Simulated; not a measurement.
Basis-set extrapolation for C$_{5}$H$_{12}$S (`CCCCSC`) (PBE0-D4/def2-TZVP geometry, frozen core). Multiplicity 1, RHF reference.

```tsv
	def2-TZVPP	def2-QZVPP
HF	-593.943480	-593.964223
MP2 correlation	-1.063030	-1.133959
CCSD(T) correlation	-1.181842	not run
```

Energies in hartree. Use E(X) = E(∞) + A·exp(−7.88·√X) for Hartree–Fock and E(X) = E(∞) + B·X^(−2.97) for correlation, with X = 3 and 4, and add CCSD(T) minus MP2 of the smaller set to the MP2 limit.

Task: What is the CCSD(T) energy at the basis-set limit?

Result: HF limit: -593.964223 + (-0.020743) × 0.13774 = -593.96708. MP2 limit: -1.133959 + (-0.070929) × 0.74074 = -1.18650. Higher-order term: -1.181842 − (-1.063030) = -0.11881. Total: -595.27239 hartree, 386.1 kJ/mol below CCSD(T)/def2-TZVPP.

Wall-clock time of a run on this molecule: PBE0-D4/def2-TZVP relaxation, 18 s. It ran on one NVIDIA H100 GPU, with 2 threads of AMD EPYC 7R13. Shared host and GPU; development build.
